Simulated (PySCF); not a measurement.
**C4H11N (N-isopropylmethylamine) at 6 levels**

Wanted: a comparison of 6 runs (HF/STO-3G, HF/3-21G, B3LYP/6-31G*, PBE0/def2-SVP, PBE/6-311+G**, CCSD(T)/pcseg-1) of C4H11N (N-isopropylmethylamine). 

The calculation is run with PySCF 2.14.0.

## Step 1: The system as given

C4H11N: 16 atoms, total charge 0, spin state singlet. As SMILES, `CNC(C)C`. The coordinates come from a PBE0-D4/def2-TZVP relaxation. This is one conformer, not always the lowest.

Bond lengths: C1–N2 1.445 Å, N2–C3 1.454 Å, C3–C4 1.518 Å, C3–C5 1.527 Å, C1–H6 1.092 Å, C1–H7 1.094 Å, C1–H8 1.101 Å, N2–H9 1.014 Å, C3–H10 1.098 Å, C4–H11 1.092 Å, C4–H12 1.095 Å, C4–H13 1.091 Å, C5–H14 1.093 Å, C5–H15 1.092 Å, C5–H16 1.095 Å. Some angles: C1–N2–C3 115.5°, N2–C3–C4 108.7°, N2–C3–C5 114.6°, C4–C3–C5 110.9°, C1–N2–H9 110.4°, C3–N2–H9 109.5°, N2–C1–H6 109.4°, N2–C1–H7 109.2°, N2–C1–H8 115.4°, N2–C3–H10 106.0°.

## Step 2: Energy and gradient at HF/STO-3G (run 1)

The input, run.py:

```python
from pyscf import gto, scf

molecule = gto.M(
    atom='''
C     -0.526667     3.803263     0.511549
N      0.603390     1.468506     1.362493
C      0.664617    -0.561816    -0.488872
C      2.189626    -2.741048     0.585248
C     -1.929977    -1.461136    -1.374020
H     -0.386638     5.218101     2.007456
H      0.532147     4.518524    -1.113805
H     -2.525241     3.672305    -0.053290
H     -0.258326     0.853400     2.958555
H      1.679967     0.193697    -2.133879
H      2.390504    -4.263600    -0.793874
H      1.249109    -3.529630     2.251987
H      4.065368    -2.101564     1.153678
H     -1.752721    -2.933989    -2.811535
H     -3.040569     0.074644    -2.189815
H     -2.997862    -2.252365     0.212216
''',
    verbose=4,
    spin=0,
    unit='bohr',
    max_memory=1860,
    charge=0,
    basis='sto-3g',
)

myscf = scf.RHF(molecule)
myscf.conv_tol = 1e-10
myscf.kernel()
if not myscf.converged:
    myscf = myscf.newton().run(myscf.mo_coeff, myscf.mo_occ)

etot = myscf.e_tot
print(f'total energy: {etot:.8f} hartree')
grad = myscf.nuc_grad_method().kernel()
dip = myscf.dip_moment()
pop, q = myscf.mulliken_pop()
```

On the command line:

```sh
$ OMP_NUM_THREADS=1 python run.py
```

Output:

```text
PySCF version 2.14.0

[... 66 lines left out ...]
converged SCF energy = -209.770728039329
total energy: -209.77072804 hartree
[... 11 lines left out ...]
Dipole moment(X, Y, Z, Debye): -1.02890, -0.30978, -0.19139
[... 53 lines left out ...]
charge of   15H =      0.05089
```

Run time: 5.1 s. Hardware: 1 thread of Intel Xeon at 2.70GHz, shared host; peak memory 0.12 GiB.

## Step 3: Energy and gradient at HF/3-21G (run 2)

The input, input.py:

```python
from pyscf import gto

mol = gto.M(
    atom=[
    ('C', (-0.278700, 2.012600, 0.270700)),
    ('N', (0.319300, 0.777100, 0.721000)),
    ('C', (0.351700, -0.297300, -0.258700)),
    ('C', (1.158700, -1.450500, 0.309700)),
    ('C', (-1.021300, -0.773200, -0.727100)),
    ('H', (-0.204600, 2.761300, 1.062300)),
    ('H', (0.281600, 2.391100, -0.589400)),
    ('H', (-1.336300, 1.943300, -0.028200)),
    ('H', (-0.136700, 0.451600, 1.565600)),
    ('H', (0.889000, 0.102500, -1.129200)),
    ('H', (1.265000, -2.256200, -0.420100)),
    ('H', (0.661000, -1.867800, 1.191700)),
    ('H', (2.151300, -1.112100, 0.610500)),
    ('H', (-0.927500, -1.552600, -1.487800)),
    ('H', (-1.609000, 0.039500, -1.158800)),
    ('H', (-1.586400, -1.191900, 0.112300)),
],
    basis='3-21g',
    charge=0,
    verbose=4,
    max_memory=1860,
)

myscf = mol.RHF()
myscf.conv_tol = 1e-10
myscf.kernel()
if not myscf.converged:
    myscf = myscf.newton().run(myscf.mo_coeff, myscf.mo_occ)

energy = myscf.e_tot
print('E = %.10f Eh' % energy)
grad = myscf.nuc_grad_method().kernel()
myscf.analyze()
```

On the command line:

```sh
$ OMP_NUM_THREADS=1 python input.py
```

Output:

```text
PySCF version 2.14.0

[... 93 lines left out ...]
MO #2   energy= -11.1925465655562  occ= 2
[... 12 lines left out ...]
MO #15  energy= -0.538113745834931 occ= 2
[... 12 lines left out ...]
MO #28  energy= 0.348205958461427  occ= 0
[... 12 lines left out ...]
MO #41  energy= 0.98848830818251   occ= 0
[... 12 lines left out ...]
MO #54  energy= 1.38418571846861   occ= 0
[... 12 lines left out ...]
MO #67  energy= 3.05571117903589   occ= 0
[... 86 lines left out ...]
Dipole moment(X, Y, Z, Debye): -1.09506, -0.20382, -0.22589
```

It took 6.6 s on 1 thread of Intel Xeon at 2.70GHz, shared host; peak memory 0.14 GiB.

Run 3 isn't shown in full; the table further down has it.

## Step 4: Energy and gradient at PBE0/def2-SVP (run 4)

The input, calc.py:

```python
from pyscf import gto, dft

mol = gto.M(
    atom='''
C   -0.278700   2.012600   0.270700
N    0.319300   0.777100   0.721000
C    0.351700  -0.297300  -0.258700
C    1.158700  -1.450500   0.309700
C   -1.021300  -0.773200  -0.727100
H   -0.204600   2.761300   1.062300
H    0.281600   2.391100  -0.589400
H   -1.336300   1.943300  -0.028200
H   -0.136700   0.451600   1.565600
H    0.889000   0.102500  -1.129200
H    1.265000  -2.256200  -0.420100
H    0.661000  -1.867800   1.191700
H    2.151300  -1.112100   0.610500
H   -0.927500  -1.552600  -1.487800
H   -1.609000   0.039500  -1.158800
H   -1.586400  -1.191900   0.112300
''',
    basis='def2-svp',
    max_memory=1860,
    charge=0,
    verbose=3,
)

mf = dft.RKS(mol, xc='pbe0')
mf.grids.level = 5
mf.conv_tol = 1e-10
mf.kernel()
if not mf.converged:
    mf = mf.newton().run(mf.mo_coeff, mf.mo_occ)

etot = mf.e_tot
print('E(%s) = %.9f' % ('PBE0', etot))
grad = mf.nuc_grad_method().kernel()
mf.analyze()
```

On the command line:

```sh
$ OMP_NUM_THREADS=1 python calc.py
```

Output:

```text
converged SCF energy = -213.376429365956
[... 29 lines left out ...]
MO #20  energy= -0.338991185947299 occ= 2
[... 20 lines left out ...]
MO #41  energy= 0.483558151792341  occ= 0
[... 20 lines left out ...]
MO #62  energy= 0.876369815580133  occ= 0
[... 20 lines left out ...]
MO #83  energy= 1.80313340943803   occ= 0
[... 20 lines left out ...]
MO #104 energy= 2.38833208097641   occ= 0
[... 20 lines left out ...]
MO #125 energy= 3.42658927535871   occ= 0
[... 17 lines left out ...]
Dipole moment(X, Y, Z, Debye): -0.83397, -0.17751, -0.07317
```

It took 2.1 min on 1 thread of Intel Xeon at 2.70GHz, shared host; peak memory 1.4 GiB.

Run 5 isn't shown in full; the table further down has it.

## Step 5: The energy at CCSD(T)/pcseg-1 (run 6)

The input, input.py:

```python
from pyscf import gto, scf, cc

molecule = gto.Mole()
molecule.atom = [
    ('C', (-0.278700, 2.012600, 0.270700)),
    ('N', (0.319300, 0.777100, 0.721000)),
    ('C', (0.351700, -0.297300, -0.258700)),
    ('C', (1.158700, -1.450500, 0.309700)),
    ('C', (-1.021300, -0.773200, -0.727100)),
    ('H', (-0.204600, 2.761300, 1.062300)),
    ('H', (0.281600, 2.391100, -0.589400)),
    ('H', (-1.336300, 1.943300, -0.028200)),
    ('H', (-0.136700, 0.451600, 1.565600)),
    ('H', (0.889000, 0.102500, -1.129200)),
    ('H', (1.265000, -2.256200, -0.420100)),
    ('H', (0.661000, -1.867800, 1.191700)),
    ('H', (2.151300, -1.112100, 0.610500)),
    ('H', (-0.927500, -1.552600, -1.487800)),
    ('H', (-1.609000, 0.039500, -1.158800)),
    ('H', (-1.586400, -1.191900, 0.112300)),
]
molecule.max_memory = 1860
molecule.basis = 'pcseg-1'
molecule.verbose = 4
molecule.build()

mf = scf.RHF(molecule)
mf.conv_tol = 1e-10
mf.kernel()
if not mf.converged:
    mf = mf.newton().run(mf.mo_coeff, mf.mo_occ)

mycc = cc.CCSD(mf, frozen=5)
mycc.kernel()
e_t = mycc.ccsd_t()
energy = mycc.e_tot + e_t
print('E = %.10f Eh' % energy)
dip = mf.dip_moment()
pop, q = mf.mulliken_pop()
```

On the command line:

```sh
$ OMP_NUM_THREADS=1 python input.py
```

Output:

```text
PySCF version 2.14.0

[... 72 lines left out ...]
converged SCF energy = -212.258297472544
[... 12 lines left out ...]
Init t2, MP2 energy = -213.015860830364  E_corr(MP2) -0.757563357819262
[... 12 lines left out ...]
CCSD converged
[... 3 lines left out ...]
Dipole moment(X, Y, Z, Debye): -1.00494, -0.18972, -0.24581
[... 142 lines left out ...]
charge of   15H =      0.08087
```

Wall time 4.5 min (1 thread of Intel Xeon at 2.70GHz, shared host); peak memory 2.1 GiB.

## Step 6: Overview of the runs

| run | level | integration grid | task | energy (Eh) | dipole moment (D) of the reference | HOMO energy (eV) | LUMO energy (eV) | wall time |
| --- | --- | --- | --- | --- | --- | --- | --- | --- |
| 1 | HF/STO-3G | – | gradient | -209.770728 | 1.09 | -7.90 | 15.58 | 5.1 s |
| 2 | HF/3-21G | – | gradient | -211.136002 | 1.14 | -9.44 | 6.90 | 6.6 s |
| 3 | B3LYP/6-31G* (spherical functions) | 5 | gradient | -213.789722 | 0.87 | -5.69 | 2.31 | 74 s |
| 4 | PBE0/def2-SVP | 5 | gradient | -213.376429 | 0.86 | -6.08 | 1.79 | 2.1 min |
| 5 | PBE/6-311+G** | 5 | gradient | -213.551663 | 0.89 | -4.88 | -0.24 | 3.4 min |
| 6 | CCSD(T)/pcseg-1 | – | energy | -213.102713 | 1.05 | -9.83 | 4.36 | 4.5 min |

## Step 7: Summary of results

| quantity | value |
| --- | --- |
| run 6: total energy | -213.10271 Eh |
| run 6: dipole moment (Hartree–Fock density) | 1.05 D |
| run 6: HOMO energy (Hartree–Fock orbitals) | -9.83 eV |
| run 6: LUMO energy (Hartree–Fock orbitals) | 4.36 eV |
| run 6: HOMO–LUMO gap (Hartree–Fock orbitals) | 14.20 eV |
| run 6: correlation energy (5 core orbitals frozen) | -844.4 mEh |
| run 6: (T) correction | -23.18 mEh |
| run 6: T1 diagnostic | 0.007 |

**Reading.** Over runs 1, 2, 3, 4, 5 the dipole moment (its size) runs from 0.86 D (PBE0/def2-SVP) to 1.14 D (HF/3-21G). The two ends differ in method and basis. Over runs 1, 2, 3, 4, 5 the HOMO–LUMO gap runs from 4.64 eV (PBE/6-311+G**) to 23.49 eV (HF/STO-3G). Totals of different functionals can't be ranked against each other. In run 1 the basis is minimal, so the values are rough. All runs together took 11 min, the longest 4.5 min.
